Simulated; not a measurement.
Input file for the program: R-B3LYP/def2-TZVPP on O3 (SMILES O=[O+][O-]), 2S+1 = 1, a spin state set in the input, which need not be the lowest, at the other state's geometry.

Input:
```yaml
crystal:
  periodic: [false, false, false]
  atoms:
    - {symbol: O, position_ang: [-1.16572110, -0.21006829, 0.00000000]}
    - {symbol: O, position_ang: [-0.00828840, 0.36734528, 0.00000000]}
    - {symbol: O, position_ang: [1.17400950, -0.15727700, 0.00000000]}
basis:
  gaussian:
    orbitals: def2-TZVPP
hamiltonian:
  xc: {name: B3LYP}
```

Question: Give the final energy of this run.

Answer: -225.5000 hartree.
